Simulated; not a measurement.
Lattice parameter a (Å) of solids drawn from the class of elemental solids other than molecular ones, at two levels: PBE (plane waves, PAW), and Hartree–Fock (PAW).

```tsv
solid	PBE	Hartree–Fock	shift (%)
bcc Mo	3.161	3.181	+0.63
fcc Pt	3.970	3.992	+0.55
fcc Au	4.158	4.332	+4.18
bcc W	3.184	3.203	+0.60
fcc Pd	3.943	4.878	+24
bcc K	5.284	5.791	+9.60
bcc V	2.997	3.005	+0.27
fcc Ag	4.147	4.466	+7.69
fcc Ir	3.871	3.846	-0.65
bcc Cs	6.162	6.957	+12.9
```

The shifts run from -0.65 % to +24 %, with a median of +2.41 %.

Of 10 rows, Hartree–Fock is the larger in 9 and the smaller in 1.

The program's runs of these crystals have no spin polarisation. Meta-GGAs and exact exchange favour moments, which can bear on all the metals with open d shells here (bcc V, bcc Mo, bcc W, fcc Ir, fcc Pt, fcc Pd).

Spin–orbit coupling is left out, also for the solids with elements from indium on (fcc Pt, fcc Au, bcc W, fcc Ir, bcc Cs); its size isn't shown.

Exact exchange on metals is sensitive to the k mesh.

Caveats: the cell's volume is over a tenth larger than the published one under Hartree–Fock for fcc Au, fcc Pd, bcc K, fcc Ag and bcc Cs, which is the level's own overestimate, as it lacks correlation. Fcc Pd is barely bound in this non-magnetic state: its bulk modulus is about 4 GPa, against 168 GPa under PBE. The program's density-functional and Hartree–Fock values are scalar-relativistic unless marked +SOC, with PAW data made under PBE.
